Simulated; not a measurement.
Relaxing IrPt

Method: DFT PBE, scalar-relativistic, plane waves, PAW.

IrPt was placed on the rock salt structure type (Fm-3m, No. 225), with Ir in place of Na, Pt in place of Cl, at a guessed volume.

The final relaxation ran on this input, with the default PAW datasets:

```yaml
crystal:
  lattice:
    - [0.0, 2.596861195, 2.596861195]
    - [2.596861195, 0.0, 2.596861195]
    - [2.596861195, 2.596861195, 0.0]
  atoms:
    - { symbol: Ir, position: [0.0, 0.0, 0.0] }
    - { symbol: Pt, position: [0.5, 0.5, 0.5] }
basis:
  ecutwfc: 420
kpoints:
  mp_grid: { grid: [18, 18, 18] }
hamiltonian:
  xc: pbe
scf:
  occupations: { method: gaussian, width: 0.1 }
output:
  forces: true
  stress: true
  eigenvalues: true
relax:
  adjacent_minimum: "off"
  f_tol: 0.01
  max_steps: 80
  cell: { stress_tol: 0.05 }
```

Launched as:

```bash
dft run input.yaml --threads 1 --pin off --max-ram 2560MiB --backend cpu --events-out ev --progress --plain --runs-dir out
```

The run took 16 s on 1 thread of Intel(R) Xeon(R) 6975P-C (Granite Rapids), on a shared host, peak memory 0.48 GiB.

The program printed at the end:

```
SCF converged after 7 iterations
Free energy (F): -24456.661851 eV
Harris-Foulkes:  -24456.661851 eV  (|F-HF|=7.28e-12)
Internal energy: -24456.647059 eV  (E = F + TS)
E sigma→0 (E₀):  -24456.654455 eV
Entropy (-TS):   -0.014792 eV (-7.396 meV/atom)
Fermi energy:    19.353810 eV
--- Per-component energies (eV) ---
  E_band       = -372.462640
  E_kinetic    = 1259.517888
  E_local      = -3141.483879  (includes V_loc(G=0)·N_el)
  E_nonlocal   = 273.883053
  E_hartree    = 1179.186549
  E_xc         = -528.006060
  E_vxc        = -600.493177  (∫ρ·V_xc dr)
  E_paw        = -18678.194954  (= ΣΔE_a)
  E_vpaw       = -522.259905  (= ΣTr[D̂ρ^β])
  E_aug_tail   = 0.000281  (compensation charges beyond the density's cutoff)
  E_ewald      = -4821.549937
  E_smearing   = -0.014792  (= −TS)
  E_closure    =  0.000000  (closes the sum)
  Σ components = -24456.661851   (vs F -24456.661851, Δ=0.00e0)
--- Forces (eV/Å), atoms counted from 1 ---
  atom   1  Ir     0.00000000     0.00000000     0.00000000
  atom   2  Pt     0.00000000     0.00000000     0.00000000
  max |Σ_I F_I| component: 2.17e-29 eV/Å
--- Stress (GPa, compression-positive) ---
        0.000667       0.000000       0.000000
        0.000000       0.000667       0.000000
        0.000000       0.000000       0.000667
  P = ⅓ Tr σ = 0.0007 GPa (0.007 kbar)
--- Relaxed structure (3 steps of the walk, 2 accepted, 1 SCFs on fresh bases) ---
  F+E_penalty+E_count = -24456.66185126 eV   max|allowed force component| = 1.019e-29 eV/Å   (the final SCF, on the basis selected at the relaxed cell)
  cell:  # Å, volume = 35.0044 Å³
    - [0.000000, 2.596357, 2.596357]
    - [2.596357, 0.000000, 2.596357]
    - [2.596357, 2.596357, 0.000000]
  atoms:
    - { symbol: Ir, position: [0.000000, 0.000000, 0.000000] }
    - { symbol: Pt, position: [0.5, 0.5, 0.5] }
```

Total energies depend on the potentials used, so only differences within one code and one set of settings carry meaning.

The result has space group Fm-3m (No. 225). Ir has 6 Pt at 2.60 Å; Pt has 6 Ir at 2.60 Å.

Against the elements it lies at 0.84 eV/atom. Energies over the elements count from the elements' standard structures at the same level, with no empirical corrections.

The k mesh leaves about 4 meV/atom of noise in metals. Spin–orbit coupling is left out.

A structure relaxed within its symmetry needn't be a true minimum.